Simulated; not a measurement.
# N2H (doublet): inputs that go wrong at a displaced geometry (v2)

2 inputs are run for N2H (doublet) as typed; the log has to tell whether the result can be used and what must change.

The runs use an electronic-structure code, Gaussian basis; the settings change from run to run.

**1. The geometry**

The geometry is a PBE0/def2-TZVP stationary point (not a proven minimum) with its atoms shifted at random (size 0.100 Å).

3 atoms, charge 0, spin multiplicity 2.

Atoms are counted from 1 here; the program's logs count them from 0.

Bond lengths: N1–N2 1.167 Å, N1–H3 1.043 Å. Angles: N2–N1–H3 116.8°.

**2. Attempt 1**

in.yaml reads:

```yaml
crystal:
  periodic: [false, false, false]
  atoms:
    - {symbol: N, position_ang: [0.082639, -0.132427, 0.524921]}
    - {symbol: N, position_ang: [-0.082235, 0.083584, -0.609503]}
    - {symbol: H, position_ang: [-0.005615, 0.678730, 1.175379]}
basis:
  gaussian: {orbitals: 6-31G}
correlation: {active_space: {window: {electrons: 3, orbitals: 3}}}
magnetization: {spin_polarized: true, initial_magnetization: 1}
```

On the command line:

```sh
dft run in.yaml --threads 1 --pin off --events-out ev --progress --plain --max-ram 2393MiB
```

Output:

```text
Error: invalid value for `correlation.active_space`: it starts from restricted Hartree–Fock orbitals; set hamiltonian.xc: hf without magnetization.spin_polarized
```

Run time: 0.03 s. Hardware: 1 thread of Arm Neoverse V1, shared host.

Diagnosis: The run was refused. An active space is asked on unrestricted orbitals. To mend it, drop spin_polarized: true.

**3. Attempt 2**

in.yaml reads:

```yaml
crystal:
  periodic: [false, false, false]
  atoms:
    - {symbol: N, position_ang: [0.082639, -0.132427, 0.524921]}
    - {symbol: N, position_ang: [-0.082235, 0.083584, -0.609503]}
    - {symbol: H, position_ang: [-0.005615, 0.678730, 1.175379]}
basis:
  gaussian: {orbitals: aug-cc-pVDZ}
magnetization: {spin_polarized: false, initial_magnetization: 1}
correlation: {method: ccsd_t, electrons: outside_noble_gas}
scf: {max_iter: 3}
```

Launched as before.

Output:

```text
Error: invalid value for `basis.gaussian`: such a run doesn't read scf.max_iter; remove what it names
```

Wall time 0.03 s (1 thread of Arm Neoverse V1, shared host).

What is wrong: The run was refused. The input holds a key that the program doesn't read here. Fix: remove it or spell it as the reference does.

**4. Summary**

```csv
attempt,level,ended,cause,time
1,"CASSCF(3,3)/6-31G",refused,an active space is asked on unrestricted orbitals,0.03 s
2,CCSD(T) on ROHF/aug-cc-pVDZ,refused,the input holds a key that the program doesn't read here,0.03 s
```

2 refused.
